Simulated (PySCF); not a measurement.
Molecule: Disulfane, H2S2.

Molfile (atoms numbered from 1):
```
H2S2
     RDKit          3D

  4  3  0  0  0  0  0  0  0  0999 V2000
   -0.9349    0.4637    0.4538 S   0  0  0  0  0  0  0  0  0  0  0  0
    0.9326    0.4776   -0.4440 S   0  0  0  0  0  0  0  0  0  0  0  0
   -1.5235   -0.4710   -0.3317 H   0  0  0  0  0  0  0  0  0  0  0  0
    1.5257   -0.4704    0.3219 H   0  0  0  0  0  0  0  0  0  0  0  0
  1  2  1  0
  1  3  1  0
  2  4  1  0
M  END
```

Spin–spin couplings on one PBE0-D3(BJ)/def2-SVP geometry, PySCF 2.14, gas phase, non-relativistic, equivalent pairs averaged; isotopes 33S, 1H; basis pcJ-1.

Q: How do the couplings (Hz) change with the functional? Times are CPU seconds on shared hosts with different chips, so compare them loosely.

A: 
```tsv
functional	functions	1J(S1,H3)	2J(S1,H4)	3J(H3,H4)	core-s
HF	82	31.9	4.8	-2.5	1.9
LDA	82	4.3	1.8	-1.8	2.6
PBE	82	1.9	2.1	-2.0	4.6
KT2	82	11.1	2.6	-3.1	4.6
B3LYP	82	9.2	2.8	-2.1	1.9
PBE0	82	8.6	2.7	-2.0	4.7
B97-2	82	17.3	3.1	-2.0	4.7
BHandHLYP	82	17.5	3.6	-2.1	5
CAM-B3LYP	82	8.5	2.9	-2.0	5.9
```

Hardware for the timed runs behind this: one thread of Arm Neoverse V2 (where recorded). Some machines were shared with other jobs.
